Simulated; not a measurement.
Species: Si2, SMILES `[Si]=[Si]` (charge 0, multiplicity 1).

Task: Give a relaxed geometry from B3LYP-D3(BJ)/def2-TZVP.

Result: The end point of this relaxation, on a closed-shell singlet state. The ground state of Si2 is a triplet, so this is not the ground-state bond length.
Bond lengths (Å): Si1–Si2 2.296.
